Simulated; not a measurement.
Input file:

```yaml
crystal:
  periodic: [false, false, false]
  atoms:
    - {symbol: Al, position_ang: [0.000000, 0.000000, 0.461555]}
    - {symbol: O, position_ang: [0.000000, 0.000000, -2.491445]}
    - {symbol: H, position_ang: [0.000000, 0.000000, 2.029890]}
basis:
  gaussian: {orbitals: 6-31G}
magnetization: {spin_polarized: true, initial_magnetization: 0}
hamiltonian: {xc: {name: r2SCAN}}
output: {forces: true}
```

```sh
$ dft run in.yaml --threads 1 --pin off --events-out ev --progress --plain --max-ram 2393MiB
```

Log:

```
245 factors; integrals over basis functions are off by at most 2.4e-4 eV
mean field evaluation 1: about -8624.9877 eV, gradient 6.0e1 eV
mean field evaluation 2: about -8255.6179 eV, gradient 1.2e2 eV
mean field evaluation 4: about -8485.3757 eV, gradient 8.2e1 eV
mean field evaluation 8: about -8612.2051 eV, gradient 9.0e1 eV
mean field evaluation 16: about -8650.3315 eV, gradient 1.7e-3 eV
mean field evaluation 32: about -8651.2795 eV, gradient 2.2e-1 eV
mean field evaluation 64: about -8650.9652 eV, gradient 9.2e-2 eV
mean field evaluation 96: about -8650.9754 eV, gradient 2.4e-2 eV
mean field evaluation 128: about -8650.5385 eV, gradient 9.5e0 eV
mean field evaluation 160: about -8647.6414 eV, gradient 2.3e0 eV
mean field evaluation 192: about -8650.1100 eV, gradient 1.1e0 eV
mean field evaluation 224: about -8650.8941 eV, gradient 4.4e0 eV
mean field evaluation 256: about -8648.5883 eV, gradient 1.3e1 eV
mean field -8651.28029502 eV, -317.9286867936 hartree, gradient 7.7e-8 eV, S^2 0.993259; 22 other end points of the search recorded, 0 dependent functions left out
the calculation of the forces begins
reference -8651.28031000 eV, -317.9286873441 hartree; 11, 11 occupied and 13, 13 virtual orbitals, 245 factors
WARN: the results are in doubt because the forces break the atoms' symmetry
Total energy: -8651.28031000 eV, -317.9286873441 hartree
Atom 0 at     0.000000     0.000000     0.461555 Å, force     0.132568    -0.040938    -2.516843 eV/Å
Atom 1 at     0.000000     0.000000    -2.491445 Å, force    -0.045984     0.014201     1.124284 eV/Å
Atom 2 at     0.000000     0.000000     2.029890 Å, force    -0.086584     0.026737     1.392558 eV/Å
Dipole moment:    -0.022543     0.006960     0.789710 e Å
In doubt: the forces break the atoms' symmetry
```

Ran on 1 thread of Arm Neoverse V1, shared host: 30 s wall, 0.17 GiB peak host memory.
